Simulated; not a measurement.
Input (BLYP/def2-TZVPD):

Input:
```yaml
crystal:
  periodic: [false, false, false]
  atoms:
    - {symbol: C, position_ang: [0.00521638, -0.17027709, -0.33328643]}
    - {symbol: C, position_ang: [-0.01052946, 0.18692732, 0.99931659]}
    - {symbol: F, position_ang: [1.10857734, -0.14681244, -1.04645536]}
    - {symbol: F, position_ang: [-1.08739666, -0.18149448, -1.06310615]}
    - {symbol: N, position_ang: [-0.02267823, 0.40783727, 2.14141037]}
basis:
  gaussian:
    orbitals: def2-TZVPD
hamiltonian:
  xc: {name: BLYP}
magnetization: {spin_polarized: true, initial_magnetization: 1}
output: {forces: true}
```

Output:

```
Functional definition: BLYP
integrals: 0.08 GiB planned
921 factors; their error is unknown
mean field: 0.89 GiB planned
mean field evaluation 1: about -8990.3031 eV, gradient 4.2e1 eV
mean field evaluation 2: about -8921.5138 eV, gradient 1.1e2 eV
mean field evaluation 4: about -8997.3178 eV, gradient 1.1e1 eV
mean field evaluation 8: about -8997.8079 eV, gradient 3.1e-1 eV
mean field evaluation 16: about -8997.7964 eV, gradient 2.5e-4 eV
mean field -8997.79637696 eV, -330.6629179279 hartree, gradient 3.0e-5 eV, S^2 0.756170; 0 other end points of the search recorded, 0 dependent functions left out
the calculation of the forces begins
reference -8997.79672287 eV, -330.6629306397 hartree; 19, 18 occupied and 172, 173 virtual orbitals, 921 factors
Total energy: -8997.79672287 eV, -330.6629306397 hartree
Atom 0 at     0.005216    -0.170277    -0.333286 Å, force    -0.004396    -0.028963     0.640147 eV/Å
Atom 1 at    -0.010529     0.186927     0.999317 Å, force     0.011685    -0.215029    -1.093195 eV/Å
Atom 2 at     1.108577    -0.146812    -1.046455 Å, force     0.747283    -0.004855    -0.476820 eV/Å
Atom 3 at    -1.087397    -0.181494    -1.063106 Å, force    -0.739442    -0.028335    -0.488093 eV/Å
Atom 4 at    -0.022678     0.407837     2.141410 Å, force    -0.015129     0.277183     1.417962 eV/Å
Dipole moment:     0.004543    -0.090110    -0.411438 e Å
```

It need not be the lowest isomer of its formula.
